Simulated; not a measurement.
We consider Ga2S3 (Cc, No. 9), described by PBEsol (plane waves, PAW).

Settings: plane-wave cutoff 500 eV, 8×8×8 k mesh, gaussian smearing 0.02 eV, scalar-relativistic PAW data made under PBE.

Cell (relaxed at this level):

Ga2S3 is taken in the monoclinic space group Cc (No. 9), Pearson symbol mS20. Cell: a = 11.1225 Å, b = 6.3921 Å, c = 7.0038 Å, α = 90.00°, β = 121.02°, γ = 90.00°. Ga1 on 4a is coordinated by 4 S at 2.207–2.328 Å (tetrahedral). Ga2 on 4a is surrounded by 4 S at 2.205–2.331 Å (tetrahedral). S1 on 4a is surrounded by 3 Ga at 2.312–2.328 Å (trigonal pyramidal). S2 on 4a is surrounded by 3 Ga at 2.314–2.331 Å (trigonal pyramidal). S3 on 4a is coordinated by 2 Ga at 2.205–2.207 Å (bent). (Neighbours: up to the widest gap in distance over summed covalent radii, below 1.35, at either atom; cation-cation and far metal-metal contacts left out.)
(The calculation used a cell of 10 atoms; values per cell refer to that cell.)

What does this level give for the band gap?


* **band gap**: 1.76 eV (on the SCF k mesh)

Spin–orbit coupling is not included.

The computed numbers hold no vibrational or temperature effects.

It cost roughly 7 core-minutes of CPU time.
